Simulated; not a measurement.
Basis-set extrapolation for C₂H₄ClNO, SMILES `NC(=O)CCl` (PBE0-D4/def2-TZVP geometry, frozen core). Multiplicity 1, RHF reference.

|  | def2-TZVPP | def2-QZVPP |
| --- | --- | --- |
| HF | -666.995120 | -667.017270 |
| MP2 correlation | -0.953923 | -1.028880 |
| CCSD(T) correlation | -1.027371 | not run |

Energies in hartree. Use E(X) = E(∞) + A·exp(−7.88·√X) for Hartree–Fock and E(X) = E(∞) + B·X^(−2.97) for correlation, with X = 3 and 4, and add CCSD(T) minus MP2 of the smaller set to the MP2 limit.

Task: What is the CCSD(T) energy at the basis-set limit?

Result: HF limit: -667.017270 + (-0.022150) × 0.13774 = -667.02032. MP2 limit: -1.028880 + (-0.074957) × 0.74074 = -1.08440. Higher-order term: -1.027371 − (-0.953923) = -0.07345. Total: -668.17817 hartree, 4.24 eV below CCSD(T)/def2-TZVPP.

Wall-clock times of runs on this molecule (9 atoms): PBE0-D4/def2-TZVPP single point, 4.4 s; PBE0-D4/def2-TZVP vibrational analysis, 3.4 min. They ran on 2 threads of Arm Neoverse V1. The hosts were shared with other jobs. The program was a development build.
